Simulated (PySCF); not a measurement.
Gas-phase reaction: 3 BHCl2 + 2 C3H6 (propylene) ⇌ 3 BH2 + 3 H + 3 t-C2H2Cl2

Energies from PySCF, thermal terms from the rigid-rotor harmonic-oscillator model, ideal gas at 1 bar. S°(298 K) at PBE0/def2-TZVP differs from the NASA 1993 table for BH2 (+14 J/mol/K); whether the harmonic model or the table's entry is off was not settled. † marks an energy on the PBE0/def2-TZVP geometry and frequencies; other levels use their own. 6-31G* has spherical d functions here. Open shells (unrestricted): BH2 (multiplicity 2), H (multiplicity 2); the rest are closed-shell singlets. B3LYP is the form with VWN-RPA correlation. The harmonic model lacks anharmonicity and excited electronic states, which grow with temperature; levels with a mode under 35 cm⁻¹ are left out. Internal rotation in C3H6 (propylene) is treated as a harmonic vibration of one conformer, which makes the entropy rough.

| level | ΔE electronic, kJ | ΔH°(298 K), kJ | ΔS°(298 K), J/K | ΔG°(600 K), kJ |
|---|---|---|---|---|
| B3LYP/def2-TZVP† | 2430 | 2305 | 463 | 2019 |
| BLYP/def2-TZVP† | 2383 | 2259 | 463 | 1972 |
| HF/6-31G* | 2175 | 2043 | 462 | 1756 |
| PBE0/def2-QZVP† | 2424 | 2300 | 463 | 2013 |
| PBE0/def2-SVP† | 2504 | 2379 | 463 | 2093 |
| PBE0/def2-TZVP | 2425 | 2301 | 463 | 2014 |
| r2SCAN/def2-TZVP† | 2424 | 2299 | 463 | 2013 |
| ωB97M-V/def2-TZVP† | 2481 | 2357 | 463 | 2070 |
ΔH° is lowest at HF/6-31G* and highest at PBE0/def2-SVP†. No reference value is set beside these.
